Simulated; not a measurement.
Geometry optimisation, RKS PBE0/def2-SVP.

Input:

```yaml
crystal:
  periodic: [false, false, false]
  atoms:
    - { symbol: B, position_ang: [0.0, 0.0, 0.0] }
    - { symbol: H, position_ang: [0.869, 0.0, 1.0849] }
    - { symbol: H, position_ang: [1.374, 0.0, 0.2102] }
    - { symbol: C, position_ang: [-1.3856, 0.0, -0.8] }
    - { symbol: H, position_ang: [-1.9458, -0.9305, -0.5708] }
    - { symbol: H, position_ang: [-1.9898, 0.8797, -0.4946] }
    - { symbol: H, position_ang: [-1.1839, 0.0508, -1.8903] }
basis:
  gaussian: { orbitals: def2-SVP }
hamiltonian:
  xc: pbe0
relax:
  f_tol: 0.15
  max_steps: 25
  restrain:
    - { distance: [1, 2], at: 1.86, k: 30.0 }
    - { distance: [0, 1], at: 1.19, k: 30.0 }
    - { distance: [0, 2], at: 1.19, k: 30.0 }
```

Command:

```bash
$ dft run input.yaml --threads 1 --pin off --max-ram 2048MiB --backend cpu --events-out ev --progress --plain --runs-dir out
```

**Question.** Where does it end, and by what steps?

**Answer.** The run converged. The restraints hold the end off the free minimum. After 6 steps the energy has fallen by 4.060 eV (the restraints' own energy left out); H2 moved furthest, 0.66 Å.

```
step  energy less start (eV)  largest force component (eV/Å)  accepted
   0                  0.0000                           4.722       yes
   1                 -1.8577                           3.512       yes
   2                 -3.1217                           2.124       yes
   3                 -3.9132                           1.055       yes
   4                 -4.0048                           0.953       yes
   5                 -4.0577                           0.852       yes
   6                 -4.0600                           0.871       yes
```

```xyz
7
Properties=species:S:1:pos:R:3
B 0.134 0.023 0.069
H 0.269 0.230 1.228
H 1.204 -0.281 -0.341
C -1.198 0.049 -0.720
H -1.636 -0.962 -0.575
H -1.942 0.752 -0.316
H -1.093 0.189 -1.806
```

Time of the run: 8.8 s on 1 thread of Arm Neoverse V1, with other jobs on the host, peak memory 0.1 GiB.
